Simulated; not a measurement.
Input file for the program: R-CCSD(T)/aug-cc-pVDZ on hydrogen isocyanide (SMILES [C-]#[NH+]) with ghost functions, monomers drawn apart or pushed together.

Input:
```yaml
crystal:
  periodic: [false, false, false]
  atoms:
    - {symbol: C, position_ang: [-0.21658715, 0.39363787, -1.13054421]}
    - {symbol: N, position_ang: [-0.11584127, 0.33019047, 0.02627859]}
    - {symbol: H, position_ang: [-0.02787827, 0.27470161, 1.03611601]}
basis:
  gaussian:
    orbitals: aug-cc-pVDZ
    ghost_atoms:
      - {symbol: C, position_ang: [0.21997257, 0.11903616, 3.89577113]}
      - {symbol: N, position_ang: [0.32014793, 0.05676987, 5.04833851]}
      - {symbol: H, position_ang: [0.40657550, 0.00309251, 6.04176105]}
magnetization: {spin_polarized: false}
correlation: {method: ccsd_t, electrons: outside_noble_gas}
scf: {lower_state_search: off}
```

Program output:

```
Functional definition: HF
[...]
these checks for a lower state are left out or cut short: stability, starts, cluster_reference, orbital_swaps, neighbouring_geometries, increment
integrals: 0.14 GiB planned
894 factors; integrals over basis functions are off by at most 1.2e-3 eV
mean field: 0.17 GiB planned
mean field evaluation 1: about -2525.9824 eV, gradient 2.3e1 eV
mean field evaluation 2: about -2525.9841 eV, gradient 2.3e1 eV
mean field evaluation 4: about -2527.1345 eV, gradient 3.2e0 eV
mean field evaluation 8: about -2527.1621 eV, gradient 8.5e-5 eV
mean field -2527.16208873 eV, -92.8714937887 hartree, gradient 2.6e-6 eV, S^2 0.000000; 0 other end points of the search recorded, 0 dependent functions left out
2 core orbitals not correlated
reference -2527.16208873 eV, -92.8714937887 hartree; 5, 5 occupied and 103, 103 virtual orbitals, 894 factors
second order -7.68607746 eV of doubles, -0.00000000 eV of singles
coupled cluster: 0.43 GiB planned
cycle   1  -7.72658892 eV  change   -4.1e-2 eV  update   7.8e-2
cycle   2  -7.97970370 eV  change   -2.5e-1 eV  update   2.5e-2
cycle   3  -8.05487769 eV  change   -7.5e-2 eV  update   1.3e-2
cycle   4  -8.05063967 eV  change    4.2e-3 eV  update   3.0e-3
cycle   5  -8.05221190 eV  change   -1.6e-3 eV  update   1.1e-3
cycle   6  -8.05217143 eV  change    4.0e-5 eV  update   3.2e-4
cycle   7  -8.05206294 eV  change    1.1e-4 eV  update   9.1e-5
cycle   8  -8.05205011 eV  change    1.3e-5 eV  update   4.2e-5
cycle   9  -8.05203735 eV  change    1.3e-5 eV  update   1.4e-5
cycle  10  -8.05202777 eV  change    9.6e-6 eV  update   4.4e-6
perturbative correction -0.35355394 eV, -0.0129928677 hartree
Total energy: -2535.56767044 eV, -93.1803932192 hartree
Checks for a lower state left out: stability, starts, cluster_reference, orbital_swaps, neighbouring_geometries, increment
```

Self-consistency was reached.

Cost: about 4 core-seconds (a rough figure).
